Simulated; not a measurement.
# ClH4NSi: reaction (reductive elimination), part 3 of 4

Wanted: the energy profile along the reaction (reductive elimination), from relaxed end points and a band of images. Meant to form: N2–H5; to break: Si1–N2, Si1–H5. The start is a guess near the saddle point, from which both ends are pulled out.

RKS PBE0-D4/def2-SVP.

## Step 5: End point B

It starts where the restrained run ended.

Contents of input.yaml:

```yaml
crystal:
  periodic: [false, false, false]
  atoms:
    - { symbol: Si, position_ang: [-0.0728, 0.249272, -0.960482] }
    - { symbol: "N", position_ang: [1.253455, 0.061786, 1.710867] }
    - { symbol: H, position_ang: [0.812531, -0.564496, 2.379755] }
    - { symbol: H, position_ang: [1.991622, 0.604151, 2.151843] }
    - { symbol: H, position_ang: [1.658145, -0.498408, 0.938431] }
    - { symbol: H, position_ang: [-1.194064, 1.164203, -0.454002] }
    - { symbol: Cl, position_ang: [-1.090789, -1.563208, -0.603513] }
basis:
  gaussian: { orbitals: def2-SVP }
hamiltonian:
  xc: pbe0
  dispersion: d4
relax:
  f_tol: 0.03
  max_steps: 50
```

The run is started by

```
> dft run input.yaml --threads 1 --pin off --max-ram 2048MiB --backend cpu --events-out ev --progress --plain --runs-dir out
```

What it wrote:

```text
Warning: RAYON_NUM_THREADS=1 ignored (pool sized by the plan → 1); use --threads N
The last accepted step is kept in <dir> (removed where the run ends without a failure and the disk answers)
Engine: dft, aarch64-unknown-linux-gnu
Functional definition: PBE0
  parameter a = 0.25
  parameter kappa = 0.804
  parameter beta = 0.06672455060314922
  exchange = (1 - a)*pbe_x(kappa = kappa, mu = beta*pi^2/3) + a*exact_x
  correlation = pbe_c(beta = beta)
725 factors; integrals over basis functions are off by at most 2.1e-4 eV
mean field evaluation 1: about -21934.0594 eV, gradient 4.6e1 eV
mean field evaluation 2: about -21921.4436 eV, gradient 8.0e1 eV
mean field evaluation 4: about -21938.3559 eV, gradient 2.1e0 eV
mean field evaluation 8: about -21938.3777 eV, gradient 1.8e-1 eV
mean field evaluation 16: about -21938.3778 eV, gradient 3.1e-5 eV
mean field -21938.37778679 eV, -806.2205132980 hartree, gradient 3.1e-5 eV, S^2 0.000000; 0 other end points of the search recorded, 0 dependent functions left out
the calculation of the forces begins
reference -21938.37781103 eV, -806.2205141888 hartree; 21, 21 occupied and 49, 49 virtual orbitals, 725 factors
relax step   1: F+E_penalty+E_count = -21938.48092563 eV  Δ(F+E_penalty+E_count) = +0.000e0 eV  max|allowed force component| = 1.360e0 eV/Å  Δτ_max = 0.0000 Å  (27 SCF iters, accepted)
these checks for a lower state are left out or cut short: starts, cluster_reference, orbital_swaps, neighbouring_geometries, increment
725 factors; integrals over basis functions are off by at most 2.4e-4 eV
mean field -21938.61835865 eV, -806.2293541508 hartree, gradient 1.6e-5 eV, S^2 0.000000; 0 other end points of the search recorded, 0 dependent functions left out
the calculation of the forces begins
reference -21938.61838281 eV, -806.2293550385 hartree; 21, 21 occupied and 49, 49 virtual orbitals, 725 factors
relax step   2: F+E_penalty+E_count = -21938.72609895 eV  Δ(F+E_penalty+E_count) = -2.452e-1 eV  max|allowed force component| = 1.272e0 eV/Å  Δτ_max = 0.1985 Å  (27 SCF iters, accepted)
these checks for a lower state are left out or cut short: starts, cluster_reference, orbital_swaps, neighbouring_geometries, increment
725 factors; integrals over basis functions are off by at most 2.4e-4 eV
mean field -21938.71610824 eV, -806.2329463820 hartree, gradient 8.8e-5 eV, S^2 0.000000; 0 other end points of the search recorded, 0 dependent functions left out
the calculation of the forces begins
reference -21938.71613211 eV, -806.2329472591 hartree; 21, 21 occupied and 49, 49 virtual orbitals, 725 factors
relax step   3: F+E_penalty+E_count = -21938.82607810 eV  Δ(F+E_penalty+E_count) = -9.998e-2 eV  max|allowed force component| = 1.228e0 eV/Å  Δτ_max = 0.0801 Å  (25 SCF iters, accepted)
these checks for a lower state are left out or cut short: starts, cluster_reference, orbital_swaps, neighbouring_geometries, increment
725 factors; integrals over basis functions are off by at most 2.1e-4 eV
mean field evaluation 32: about -21939.0298 eV, gradient 2.3e-1 eV
mean field -21939.03033012 eV, -806.2444938231 hartree, gradient 9.3e-6 eV, S^2 0.000000; 0 other end points of the search recorded, 0 dependent functions left out
the calculation of the forces begins
reference -21939.03035347 eV, -806.2444946812 hartree; 21, 21 occupied and 49, 49 virtual orbitals, 725 factors
relax step   4: F+E_penalty+E_count = -21939.14550031 eV  Δ(F+E_penalty+E_count) = -3.194e-1 eV  max|allowed force component| = 8.755e-1 eV/Å  Δτ_max = 0.1973 Å  (28 SCF iters, accepted)
these checks for a lower state are left out or cut short: starts, cluster_reference, orbital_swaps, neighbouring_geometries, increment
725 factors; integrals over basis functions are off by at most 2.3e-4 eV
mean field -21939.27284453 eV, -806.2534060632 hartree, gradient 2.4e-5 eV, S^2 0.000000; 0 other end points of the search recorded, 0 dependent functions left out
the calculation of the forces begins
reference -21939.27286723 eV, -806.2534068974 hartree; 21, 21 occupied and 49, 49 virtual orbitals, 725 factors
relax step   5: F+E_penalty+E_count = -21939.39038009 eV  Δ(F+E_penalty+E_count) = -2.449e-1 eV  max|allowed force component| = 6.161e-1 eV/Å  Δτ_max = 0.1964 Å  (27 SCF iters, accepted)
these checks for a lower state are left out or cut short: starts, cluster_reference, orbital_swaps, neighbouring_geometries, increment
725 factors; integrals over basis functions are off by at most 2.3e-4 eV
mean field -21939.32383466 eV, -806.2552799158 hartree, gradient 1.5e-5 eV, S^2 0.000000; 0 other end points of the search recorded, 0 dependent functions left out
the calculation of the forces begins
reference -21939.32385720 eV, -806.2552807444 hartree; 21, 21 occupied and 49, 49 virtual orbitals, 725 factors
relax step   6: F+E_penalty+E_count = -21939.44286284 eV  Δ(F+E_penalty+E_count) = -5.248e-2 eV  max|allowed force component| = 3.609e-1 eV/Å  Δτ_max = 0.2000 Å  (28 SCF iters, accepted)
these checks for a lower state are left out or cut short: starts, cluster_reference, orbital_swaps, neighbouring_geometries, increment
725 factors; integrals over basis functions are off by at most 2.4e-4 eV
mean field -21939.33864588 eV, -806.2558242183 hartree, gradient 6.2e-6 eV, S^2 0.000000; 0 other end points of the search recorded, 0 dependent functions left out
the calculation of the forces begins
reference -21939.33866823 eV, -806.2558250396 hartree; 21, 21 occupied and 49, 49 virtual orbitals, 725 factors
relax step   7: F+E_penalty+E_count = -21939.45782211 eV  Δ(F+E_penalty+E_count) = -1.496e-2 eV  max|allowed force component| = 4.103e-1 eV/Å  Δτ_max = 0.1188 Å  (28 SCF iters, accepted)
these checks for a lower state are left out or cut short: starts, cluster_reference, orbital_swaps, neighbouring_geometries, increment
725 factors; integrals over basis functions are off by at most 2.3e-4 eV
mean field -21939.36362728 eV, -806.2567422678 hartree, gradient 7.5e-5 eV, S^2 0.000000; 0 other end points of the search recorded, 0 dependent functions left out
the calculation of the forces begins
reference -21939.36364966 eV, -806.2567430902 hartree; 21, 21 occupied and 49, 49 virtual orbitals, 725 factors
relax step   8: F+E_penalty+E_count = -21939.48178036 eV  Δ(F+E_penalty+E_count) = -2.396e-2 eV  max|allowed force component| = 1.498e-1 eV/Å  Δτ_max = 0.0844 Å  (24 SCF iters, accepted)
these checks for a lower state are left out or cut short: starts, cluster_reference, orbital_swaps, neighbouring_geometries, increment
725 factors; integrals over basis functions are off by at most 2.4e-4 eV
mean field evaluation 64: about -21939.3557 eV, gradient 3.1e-3 eV
mean field -21939.36587525 eV, -806.2568248791 hartree, gradient 8.2e-5 eV, S^2 0.000000; 0 other end points of the search recorded, 0 dependent functions left out
the calculation of the forces begins
reference -21939.36589763 eV, -806.2568257016 hartree; 21, 21 occupied and 49, 49 virtual orbitals, 725 factors
relax step   9: F+E_penalty+E_count = -21939.48411836 eV  Δ(F+E_penalty+E_count) = -2.338e-3 eV  max|allowed force component| = 3.186e-2 eV/Å  Δτ_max = 0.0202 Å  (25 SCF iters, accepted)
these checks for a lower state are left out or cut short: starts, cluster_reference, orbital_swaps, neighbouring_geometries, increment
725 factors; integrals over basis functions are off by at most 2.4e-4 eV
mean field -21939.36656011 eV, -806.2568500474 hartree, gradient 7.9e-6 eV, S^2 0.000000; 0 other end points of the search recorded, 0 dependent functions left out
the calculation of the forces begins
reference -21939.36658251 eV, -806.2568508703 hartree; 21, 21 occupied and 49, 49 virtual orbitals, 725 factors
relax step  10: F+E_penalty+E_count = -21939.48482114 eV  Δ(F+E_penalty+E_count) = -7.028e-4 eV  max|allowed force component| = 2.966e-2 eV/Å  Δτ_max = 0.0108 Å  (23 SCF iters, accepted)
these checks for a lower state are left out or cut short: starts, cluster_reference, orbital_swaps, neighbouring_geometries, increment
725 factors; integrals over basis functions are off by at most 2.4e-4 eV
mean field -21939.36776055 eV, -806.2568941625 hartree, gradient 8.8e-5 eV, S^2 0.000000; 0 other end points of the search recorded, 0 dependent functions left out
the calculation of the forces begins
reference -21939.36778299 eV, -806.2568949873 hartree; 21, 21 occupied and 49, 49 virtual orbitals, 725 factors
relax step  11: F+E_penalty+E_count = -21939.48603666 eV  Δ(F+E_penalty+E_count) = -1.216e-3 eV  max|allowed force component| = 7.283e-2 eV/Å  Δτ_max = 0.0411 Å  (24 SCF iters, accepted)
these checks for a lower state are left out or cut short: starts, cluster_reference, orbital_swaps, neighbouring_geometries, increment
725 factors; integrals over basis functions are off by at most 2.5e-4 eV
mean field -21939.36913909 eV, -806.2569448230 hartree, gradient 7.4e-6 eV, S^2 0.000000; 0 other end points of the search recorded, 0 dependent functions left out
the calculation of the forces begins
reference -21939.36916156 eV, -806.2569456487 hartree; 21, 21 occupied and 49, 49 virtual orbitals, 725 factors
relax step  12: F+E_penalty+E_count = -21939.48739852 eV  Δ(F+E_penalty+E_count) = -1.362e-3 eV  max|allowed force component| = 1.134e-2 eV/Å  Δτ_max = 0.0494 Å  (27 SCF iters, accepted)
these checks for a lower state are left out or cut short: starts, cluster_reference, orbital_swaps, neighbouring_geometries, increment
725 factors; integrals over basis functions are off by at most 2.6e-4 eV
mean field -21939.36946679 eV, -806.2569568657 hartree, gradient 7.2e-6 eV, S^2 0.000000; 0 other end points of the search recorded, 0 dependent functions left out
the calculation of the forces begins
reference -21939.36948924 eV, -806.2569576909 hartree; 21, 21 occupied and 49, 49 virtual orbitals, 725 factors
relax step  13: F+E_penalty+E_count = -21939.48766356 eV  Δ(F+E_penalty+E_count) = -2.650e-4 eV  max|allowed force component| = 2.576e-2 eV/Å  Δτ_max = 0.0354 Å  (27 SCF iters, accepted)
725 factors; integrals over basis functions are off by at most 2.6e-4 eV
mean field evaluation 96: about -21934.6600 eV, gradient 4.7e1 eV
mean field -21939.36946679 eV, -806.2569568657 hartree, gradient 7.2e-6 eV, S^2 0.000000; 1 other end points of the search recorded, 0 dependent functions left out
the calculation of the forces begins
reference -21939.36948924 eV, -806.2569576909 hartree; 21, 21 occupied and 49, 49 virtual orbitals, 725 factors
Total energy: -21939.48768602 eV, -806.2613013422 hartree
Atom 0 at     0.203764     0.282872    -0.591501 Å, force    -0.014851    -0.001642     0.006362 eV/Å
Atom 1 at     1.099392    -0.046910     1.232508 Å, force    -0.001794    -0.005800     0.025757 eV/Å
Atom 2 at     0.405603    -0.481240     1.847759 Å, force     0.022249     0.017020    -0.015754 eV/Å
Atom 3 at     1.450329     0.805495     1.675301 Å, force    -0.015987    -0.022521    -0.015483 eV/Å
Atom 4 at     1.878529    -0.700864     1.141138 Å, force    -0.003333     0.004655     0.005223 eV/Å
Atom 5 at    -0.795246     1.168413     0.171320 Å, force     0.005680    -0.003678    -0.004805 eV/Å
Atom 6 at    -0.884271    -1.574466    -0.313625 Å, force     0.008036     0.011966    -0.001300 eV/Å
Dipole moment:     0.706783     0.198656     0.989201 e Å
```

It took 25 s on 1 thread of Arm Neoverse V2, shared host; peak memory 0.14 GiB.

The steps of the relaxation:

```
step  energy from step 1 (eV)  largest force component (eV/Å)
   1                   0.0000                          1.3599
   2                  -0.2452                          1.2724
   3                  -0.3452                          1.2282
   4                  -0.6646                          0.8755
   5                  -0.9095                          0.6161
   6                  -0.9619                          0.3609
   7                  -0.9769                          0.4103
   8                  -1.0009                          0.1498
   9                  -1.0032                          0.0319
  10                  -1.0039                          0.0297
  11                  -1.0051                          0.0728
  12                  -1.0065                          0.0113
  13                  -1.0067                          0.0258
```

Step 1 is the start.

After: Bond lengths: Si1–N2 2.059 Å, N2–H3 1.024 Å, N2–H4 1.023 Å, N2–H5 1.021 Å, Si1–H6 1.538 Å, Si1–Cl7 2.170 Å. Angles: Si1–N2–H3 107.8°, Si1–N2–H4 113.5°, Si1–N2–H5 110.8°, H3–N2–H4 109.0°, H3–N2–H5 107.4°, H4–N2–H5 108.1°, N2–Si1–H6 86.3°, N2–Si1–Cl7 88.1°, H6–Si1–Cl7 95.9°.

Pairs that crossed the distance rule for bonds on the way: came closer Si1–N2.

## Step 6: Nudged elastic band

crystal.atoms is end A as relaxed above, and neb.final_atoms is end B, turned to lie on A. With 9 inner images the band has 11 in all. The start path is listed, through a guess of the saddle.

Contents of input.yaml:

```yaml
crystal:
  periodic: [false, false, false]
  atoms:
    - { symbol: Si, position_ang: [0.377148, 0.044249, 0.120682] }
    - { symbol: "N", position_ang: [0.81401, 0.110543, 1.77641] }
    - { symbol: H, position_ang: [0.090826, 0.162719, 2.485707] }
    - { symbol: H, position_ang: [1.603723, -0.432518, 2.106889] }
    - { symbol: H, position_ang: [1.61126, 0.189333, -0.692721] }
    - { symbol: H, position_ang: [-0.614704, 1.116194, -0.148034] }
    - { symbol: Cl, position_ang: [-0.524162, -1.737218, -0.486032] }
basis:
  gaussian: { orbitals: def2-SVP }
hamiltonian:
  xc: pbe0
  dispersion: d4
neb:
  order_check: false
  images: 9
  f_tol: 0.05
  max_iterations: 60
  final_atoms:
    - { symbol: Si, position_ang: [0.12114487, 0.41869906, -0.5263499] }
    - { symbol: "N", position_ang: [1.11615816, -0.05890884, 1.21139397] }
    - { symbol: H, position_ang: [0.4831628, -0.61739869, 1.79098476] }
    - { symbol: H, position_ang: [1.42242654, 0.75828468, 1.74450853] }
    - { symbol: H, position_ang: [1.93645678, -0.63418972, 1.01335141] }
    - { symbol: H, position_ang: [-0.9063142, 1.12460082, 0.37372247] }
    - { symbol: Cl, position_ang: [-0.81493395, -1.53778531, -0.44471024] }
  initial_path:
    images:
      - { positions_ang: [[0.377148, 0.044249, 0.120682], [0.81401, 0.110543, 1.77641], [0.090826, 0.162719, 2.485707], [1.603723, -0.432518, 2.106889], [1.61126, 0.189333, -0.692721], [-0.614704, 1.116194, -0.148034], [-0.524162, -1.737218, -0.486032]] }
      - { positions_ang: [[0.30286004, 0.03753636, 0.09605012], [0.87724171, 0.08578409, 1.75620978], [0.12271059, 0.07049656, 2.42719803], [1.68324468, -0.29541139, 2.12900149], [1.61647109, 0.15422114, -0.49349373], [-0.62859612, 1.13436504, -0.21305998], [-0.61583099, -1.7336898, -0.53900472]] }
      - { positions_ang: [[0.22857208, 0.03082372, 0.07141824], [0.94047342, 0.06102518, 1.73600957], [0.15459518, -0.02172588, 2.36868906], [1.76276637, -0.15830479, 2.15111397], [1.62168217, 0.11910928, -0.29426645], [-0.64248825, 1.15253609, -0.27808596], [-0.70749998, -1.7301616, -0.59197743]] }
      - { positions_ang: [[0.15428411, 0.02411109, 0.04678636], [1.00370514, 0.03626628, 1.71580935], [0.18647978, -0.11394832, 2.3101801], [1.84228805, -0.02119818, 2.17322646], [1.62689326, 0.08399741, -0.09503918], [-0.65638037, 1.17070713, -0.34311194], [-0.79916896, -1.72663341, -0.64495015]] }
      - { positions_ang: [[0.07999615, 0.01739845, 0.02215449], [1.06693685, 0.01150737, 1.69560913], [0.21836437, -0.20617076, 2.25167113], [1.92180973, 0.11590842, 2.19533894], [1.63210434, 0.04888555, 0.1041881], [-0.67027249, 1.18887818, -0.40813792], [-0.89083795, -1.72310521, -0.69792286]] }
      - { positions_ang: [[0.00570819, 0.01068581, -0.00247739], [1.13016856, -0.01325154, 1.67540892], [0.25024896, -0.2983932, 2.19316216], [2.00133141, 0.25301503, 2.21745143], [1.63731543, 0.01377369, 0.30341537], [-0.68416461, 1.20704922, -0.47316391], [-0.98250694, -1.71957701, -0.75089558]] }
      - { positions_ang: [[0.02879553, 0.09228846, -0.10725189], [1.12736648, -0.022383, 1.58260593], [0.29683173, -0.3621943, 2.11272668], [1.88555044, 0.35406896, 2.12286285], [1.6971437, -0.11581899, 0.44540258], [-0.72859453, 1.19055954, -0.30378663], [-0.94899234, -1.68321867, -0.68965851]] }
      - { positions_ang: [[0.05188286, 0.17389111, -0.2120264], [1.1245644, -0.03151446, 1.48980294], [0.3434145, -0.4259954, 2.0322912], [1.76976946, 0.45512289, 2.02827427], [1.75697197, -0.24541167, 0.58738979], [-0.77302445, 1.17406986, -0.13440936], [-0.91547774, -1.64686033, -0.62842144]] }
      - { positions_ang: [[0.0749702, 0.25549376, -0.3168009], [1.12176232, -0.04064592, 1.39699995], [0.38999727, -0.4897965, 1.95185572], [1.65398849, 0.55617682, 1.93368569], [1.81680024, -0.37500436, 0.72937699], [-0.81745437, 1.15758018, 0.03496792], [-0.88196315, -1.61050199, -0.56718437]] }
      - { positions_ang: [[0.09805754, 0.33709641, -0.4215754], [1.11896024, -0.04977738, 1.30419696], [0.43658004, -0.55359759, 1.87142024], [1.53820751, 0.65723075, 1.83909711], [1.87662851, -0.50459704, 0.8713642], [-0.86188429, 1.1410905, 0.20434519], [-0.84844855, -1.57414365, -0.5059473]] }
      - { positions_ang: [[0.12114487, 0.41869906, -0.5263499], [1.11615816, -0.05890884, 1.21139397], [0.4831628, -0.61739869, 1.79098476], [1.42242654, 0.75828468, 1.74450853], [1.93645678, -0.63418972, 1.01335141], [-0.9063142, 1.12460082, 0.37372247], [-0.81493395, -1.53778531, -0.44471024]] }
```

The run is started by

```
> dft run input.yaml --threads 1 --pin off --max-ram 2048MiB --backend cpu --events-out ev --progress --plain --runs-dir out
```

What it wrote, cut to the lines that bear on the results:

```text
Warning: RAYON_NUM_THREADS=1 ignored (pool sized by the plan → 1); use --threads N
[...]
[... 1 set-up line as earlier in the session ...]
[...]
722 factors; integrals over basis functions are off by at most 3.0e-4 eV
[...]
mean field -21940.67507196 eV, -806.3049369709 hartree, gradient 8.7e-5 eV, S^2 0.000000; 0 other end points of the search recorded, 0 dependent functions left out
[...]
reference -21940.67509400 eV, -806.3049377809 hartree; 21, 21 occupied and 49, 49 virtual orbitals, 722 factors
[...]
reference -21937.48690358 eV, -806.1877739440 hartree; 21, 21 occupied and 49, 49 virtual orbitals, 723 factors
[...]
NEB iter   1: max|band force component| = 7.275e0 eV/Å  barrier→ = 5.5514 eV  barrier← = 4.2563 eV  Δτ_max = 0.1924 Å  (278 SCF iters)
NEB iter   2: max|band force component| = 3.397e0 eV/Å  barrier→ = 4.1031 eV  barrier← = 2.8080 eV  Δτ_max = 0.2000 Å  (250 SCF iters)
NEB iter   3: max|band force component| = 2.295e0 eV/Å  barrier→ = 3.4719 eV  barrier← = 2.1769 eV  Δτ_max = 0.1972 Å  (238 SCF iters)
```

## Step 7: The output, continued: band between the two ends

Output, continued, cut to the lines that bear on the results:

```text
NEB iter   4: max|band force component| = 1.572e0 eV/Å  barrier→ = 2.9425 eV  barrier← = 1.6474 eV  Δτ_max = 0.1735 Å  (235 SCF iters)
[...]
NEB iter  12: max|band force component| = 1.954e-1 eV/Å  barrier→ = 3.1154 eV  barrier← = 1.8203 eV  CI = image 7  Δτ_max = 0.0505 Å  (220 SCF iters)
[...]
NEB iter  20: max|band force component| = 2.466e-1 eV/Å  barrier→ = 3.1109 eV  barrier← = 1.8158 eV  CI = image 7  Δτ_max = 0.1975 Å  (212 SCF iters)
[...]
Atom 3 at     0.741210     0.672469     2.211975 Å, force     0.000265    -0.000050    -0.000324 eV/Å
Atom 4 at     1.789175    -0.070758     0.379799 Å, force    -0.000117     0.000158     0.000276 eV/Å
Atom 5 at    -0.260211     1.266170    -0.335137 Å, force     0.000258     0.000033    -0.000184 eV/Å
Atom 6 at    -1.416575    -1.363001    -0.250916 Å, force     0.000386    -0.000003    -0.000024 eV/Å
Dipole moment:     0.366281     0.191615     0.584546 e Å
this run last wrote the band of iteration 36 to <dir>
```

Run time: 8.8 min. Hardware: 1 thread of Arm Neoverse V2, shared host; peak memory 0.13 GiB.

[end of part 3 of 4]
